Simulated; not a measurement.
`CC(C)(F)Cl`. Total charge 0; spin multiplicity 1.

```xyz
11

C    -0.585   -0.936    0.688
C    -0.273   -0.002   -0.451
C     0.927    0.882   -0.234
F    -0.062   -0.750   -1.581
Cl   -1.713    1.030   -0.777
H    -0.794   -0.371    1.596
H     0.277   -1.586    0.862
H    -1.451   -1.549    0.442
H     0.777    1.519    0.637
H     1.091    1.509   -1.110
H     1.806    0.255   -0.073
```

(1) List the harmonic frequencies (cm⁻¹, unscaled) at PBE0-D4/def2-TZVP. (Best estimate.)

(2) Is this a minimum?

(3) Give the ideal-gas thermochemistry at 298.15 K and 1 bar (rigid rotor, harmonic oscillator; point group Cs, symmetry number 1).

(4) And at 400, 500, 600, 800 and 1000 K?

Results:

(1) The program gave: 233, 266, 300, 311, 390, 410, 470, 624, 855, 941, 990, 1011, 1161, 1229, 1257, 1402, 1412, 1465, 1466, 1481, 1490, 3065, 3070, 3148, 3153, 3168, 3171.

(2) Yes, all 27 modes are real.

(3) Zero-point energy 226.9 kJ/mol; H(298) − E = 244.9 kJ/mol; entropy 317.9 J/(mol·K), of which translation 165.8, rotation 110.2, vibration 41.8; G(298) − E = 150.2 kJ/mol.

(4) 
```csv
T (K),H − E (kJ/mol),S (J/mol/K),G − E (kJ/mol)
400,255.8,349.1,116.2
500,268.5,377.4,79.8
600,282.9,403.5,40.8
800,315.7,450.5,-44.8
1000,352.5,491.6,-139.1
```

Wall times of runs on this molecule (11 atoms): PBE0-D4/def2-TZVP relaxation, 21 s; PBE0-D4/def2-TZVP vibrational analysis, 2.4 min. They ran on 4 threads of Arm Neoverse V1. The hosts were shared with other jobs. The program was a development build.
